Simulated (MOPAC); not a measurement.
# C3H3F3 (SMILES F/C=C(/F)CF): PM7

Aim: the vertical ionisation energy of C3H3F3 at PM7, from 2 runs. 

The results are computed with MOPAC 23.2.5.

3 further runs of the same task are left out: 1 that didn't finish, 2 set aside as unsound or not needed.

## 1. The system as given

C3H3F3: 9 atoms, total charge 0, spin state singlet. SMILES: `F/C=C(/F)CF`. Geometry: optimised at PM7. This is one conformer, not always the lowest.

Bond lengths: F1–C2 1.327 Å, C2–C3 1.341 Å, C3–F4 1.323 Å, C3–C5 1.498 Å, C5–F6 1.357 Å, C2–H7 1.091 Å, C5–H8 1.121 Å, C5–H9 1.121 Å. Some angles: F1–C2–C3 118.3°, C2–C3–F4 118.5°, C2–C3–C5 127.3°, F4–C3–C5 114.1°, C3–C5–F6 109.2°, F1–C2–H7 114.2°, C3–C2–H7 127.5°, C3–C5–H8 111.1°, C3–C5–H9 111.1°, F6–C5–H8 108.8°.

## 2. The harmonic vibrations at PM7

input.mop

```
FORCE THERMO PM7 AUX(PRECISION=9) THREADS=1
C3H3F3

F -1.575385 1 -1.402423 1 0.310196 1
C -0.563996 1 -1.239078 1 -0.533938 1
C 0.166891 1 -0.118542 1 -0.441220 1
F 1.176314 1 0.049196 1 -1.280329 1
C -0.019374 1 1.009223 1 0.526450 1
F 0.920345 1 1.958705 1 0.290431 1
H -0.431175 1 -2.062440 1 -1.236951 1
H 0.083846 1 0.654482 1 1.584643 1
H -1.034632 1 1.471417 1 0.417662 1
```

Started as:

```sh
$ mopac input.mop
```

input.out:

```text
MOPAC v23.2.5
PM7 CALCULATION RESULTS
[...]
           Empirical Formula: C3 H3 F3  =     9 atoms
      MOLECULAR POINT GROUP   :   Cs
[...]
 DIPOLE           X         Y         Z       TOTAL
 POINT-CHG.    -1.388    -0.799     0.010     1.601
 HYBRID         0.198     0.118    -0.001     0.231
 SUM           -1.190    -0.681     0.009     1.371
          GRADIENT NORM =   0.01176
[...]
          ZERO POINT ENERGY      35.102 KCAL/MOL
[...]
 FREQUENCY            49.16         C 5 -- F 6         +30.0% (999.0%)      0.0%
[...]
 FREQUENCY           185.46         C 3 -- C 5         +25.2% (238.2%)      0.0%
[...]
 FREQUENCY          1895.64         C 2 -- C 3         +42.7% ( 97.1%)     96.5%
[...]
 FREQUENCY          2609.78         C 5 -- H 9         +49.2% ( 72.4%)     98.2%
[...]
 FREQUENCY          2686.45         C 5 -- H 8         +49.2% ( 69.0%)     96.2%
[...]
 FREQUENCY          2720.55         C 2 -- H 7         +97.0% ( 99.7%)    100.0%
[...]
   TEMP. (K)   PARTITION FUNCTION   H.O.F.    ENTHALPY  HEAT CAPACITY ENTROPY
                                   KCAL/MOL   CAL/MOLE    CAL/K/MOL  CAL/K/MOL
 298.00  VIB.     0.1958D+02                  1971.1840    13.1158    12.5254
         ROT.     0.1649D+06                   888.2803     2.9808    26.8539
         INT.     0.3229D+07                  2859.4643    16.0966    39.3793
         TRA.     0.9101D+27                  1480.4672     4.9680    39.5957
         TOT.                     -122.873    4339.9314    21.0646    78.9750
 200.00  VIB.     0.6545D+01                   886.6230     9.0134     8.1664
         ROT.     0.9069D+05                   596.1613     2.9808    25.6652
[...]
           FORCE CONSTANT IN CARTESIAN COORDINATES (Millidynes/A)
    ATOM   CHEMICAL       X               Y               Z
   NUMBER   SYMBOL  FORCE CONSTANT  FORCE CONSTANT  FORCE CONSTANT
      1       F        9.829077        0.900102        0.274797
      2       C       12.716588       12.350326        1.844726
      3       C       13.341806       13.737764        2.191735
      4       F        9.993106        1.027186        0.283284
      5       C        8.638316        8.649365        5.938399
      6       F        5.001877        4.793422        0.657484
      7       H        1.442656        3.604613        0.339452
      8       H        1.856470        0.908082        2.671396
      9       H        1.855877        0.905832        2.674239
[...]
 * JOB ENDED NORMALLY *
[...]
```

Wall time 0.08 s (1 thread of Intel Xeon 6975P-C (Granite Rapids), shared host).

## 3. The doublet cation: the energy at PM7

mol.mop

```
PM7 CHARGE=1 1SCF DISP AUX(PRECISION=6) T=10M THREADS=1
C3H3F3 energy

F -1.575385 1 -1.402423 1 0.310196 1
C -0.563996 1 -1.239078 1 -0.533938 1
C 0.166891 1 -0.118542 1 -0.441220 1
F 1.176314 1 0.049196 1 -1.280329 1
C -0.019374 1 1.009223 1 0.526450 1
F 0.920345 1 1.958705 1 0.290431 1
H -0.431175 1 -2.062440 1 -1.236951 1
H 0.083846 1 0.654482 1 1.584643 1
H -1.034632 1 1.471417 1 0.417662 1
```

Started as:

```sh
$ mopac mol.mop
```

mol.out:

```text
MOPAC v23.2.5
PM7 CALCULATION RESULTS
[...]
           Empirical Formula: C3 H3 F3  =     9 atoms
      MOLECULAR POINT GROUP   :   Cs
[...]
     SCF FIELD WAS ACHIEVED
[...]
                              SUM =        114.91528 KCAL/MOL = FINAL HEAT OF FORMATION
          TOTAL ENERGY            =      -1794.83795 EV
          ELECTRONIC ENERGY       =      -4927.18589 EV
          CORE-CORE REPULSION     =       3132.34794 EV
          COSMO AREA              =        112.65 SQUARE ANGSTROMS
          COSMO VOLUME            =         97.95 CUBIC ANGSTROMS
          IONIZATION POTENTIAL    =         17.769822 EV
          ALPHA SOMO LUMO (EV)    =        -17.770 -7.579
          BETA  SOMO LUMO (EV)    =        -19.115 -9.940
          NO. OF ALPHA ELECTRONS  =         18
          NO. OF BETA  ELECTRONS  =         17
          MOLECULAR WEIGHT        =         96.0519         POINT GROUP:  Cs
[...]
                             CARTESIAN COORDINATES
   1    F       -1.575385000    -1.402423000     0.310196000
   2    C       -0.563996000    -1.239078000    -0.533938000
   3    C        0.166891000    -0.118542000    -0.441220000
   4    F        1.176314000     0.049196000    -1.280329000
   5    C       -0.019374000     1.009223000     0.526450000
   6    F        0.920345000     1.958705000     0.290431000
   7    H       -0.431175000    -2.062440000    -1.236951000
   8    H        0.083846000     0.654482000     1.584643000
   9    H       -1.034632000     1.471417000     0.417662000
           Empirical Formula: C3 H3 F3  =     9 atoms
      MOLECULAR POINT GROUP   :   Cs
[...]
              NET ATOMIC CHARGES AND DIPOLE CONTRIBUTIONS
  ATOM NO.   TYPE          CHARGE      No. of ELECS.   s-Pop       p-Pop
    1          F          -0.015455        7.0155     1.97051     5.04495
    2          C           0.199030        3.8010     1.18464     2.61633
    3          C           0.300050        3.7000     1.17782     2.52213
    4          F           0.005048        6.9950     1.97090     5.02405
    5          C          -0.138558        4.1386     1.11652     3.02204
    6          F          -0.066583        7.0666     1.97329     5.09329
    7          H           0.246136        0.7539     0.75386
    8          H           0.235274        0.7647     0.76473
    9          H           0.235059        0.7649     0.76494
 DIPOLE           X         Y         Z       TOTAL
 POINT-CHG.    -2.193    -2.955     0.033     3.680
 HYBRID         0.172    -0.030    -0.186     0.255
 SUM           -2.021    -2.985    -0.153     3.608
[...]
                    (S**2)  =    0.751707
[...]
 * JOB ENDED NORMALLY *
[...]
```

Run time: 0.04 s. Hardware: 1 thread of Intel Xeon 6975P-C (Granite Rapids), shared host.

## 4. Results

Level: PM7.

| quantity | value |
| --- | --- |
| run 2, PM7: heat of formation | -122.9 kcal/mol |
| run 2, PM7: lowest harmonic wavenumber | 49 cm⁻¹ |
| run 2, PM7: highest harmonic wavenumber | 2721 cm⁻¹ |
| run 2, PM7: zero-point energy | 146.9 kJ/mol |
| doublet cation: total energy | -65.95908 Eh |
| doublet cation: HOMO energy (over α and β) | -17.77 eV |
| doublet cation: LUMO energy (over α and β) | -9.94 eV |
| doublet cation: dispersion energy | -1.59 kJ/mol |
| doublet cation: heat of formation | 114.9 kcal/mol |
| doublet cation: ⟨S²⟩ | 0.752 |
| vertical ionisation energy (to the doublet cation) | 10.311 eV |

The vertical ionisation energy comes to 10.31 eV (238 kcal/mol). All 21 modes (run 2, PM7) are real, so the shape is a minimum at this level.
